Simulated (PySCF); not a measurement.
**Substituent chemical shifts**

Parent skeleton `[cH:1]1[cH:2][nH:3][cH:4][n:5]1`; one hydrogen on atom 4 is replaced by X. Hydrogens on one atom are averaged.

[PySCF 2.14.0 with density-fitted response routines: shielding tensors at PBE0/pcSseg-1 (GIAO); GFN2-xTB geometry; no solvent model; single conformer; equivalent nuclei averaged; relativity neglected]

Shifts are taken against calculated references (same method and geometry level): 13C (186.93 ppm) and 1H (31.72 ppm) vs TMS; 15N (267.73 ppm) vs NH3.

Parent (X = H): C1 134.8, C2 118.1, N3 178.0, C4 136.3, N5 302.7, H(C1) 7.37, H(C2) 6.97 ppm. Effects are Δδ = δ(X) − δ(H), positive for deshielding.

(1) Give Δδ (ppm) for X = CH3, N=CH2, CF3.

(2) Which position responds most, and to which substituents?

Answers

(1) 
```tsv
X	SMILES	C1	C2	N3	C4	N5	H(C1)	H(C2)
CH3	Cc1ncc[nH]1	-0.9	+0.8	-0.1	+8.5	-3.2	-0.28	-0.08
N=CH2	C=Nc1ncc[nH]1	+0.0	+1.0	+7.0	+17.9	-28.0	-0.08	-0.01
CF3	FC(F)(F)c1ncc[nH]1	+2.1	+1.9	+4.6	+3.5	+8.8	+0.14	+0.03
```

(2) N5: from -28.0 ppm with N=CH2 to +8.8 ppm with CF3.

Experimental scales use liquid or dissolved standards, which lie at an offset from isolated NH3 (liquid NH3: subtract about 20 ppm). Unscaled 15N shifts of sp2 nitrogen come out 20 to 40 ppm too high even then.

Time and hardware: 4 timed runs behind this (PBE0/pcSseg-1 NMR shielding; inputs of 9 to 12 atoms) took 4.8 to 16 s of wall time each, on one thread of Arm Neoverse V1 (where recorded). Some hosts were shared with other jobs, which can slow a run.
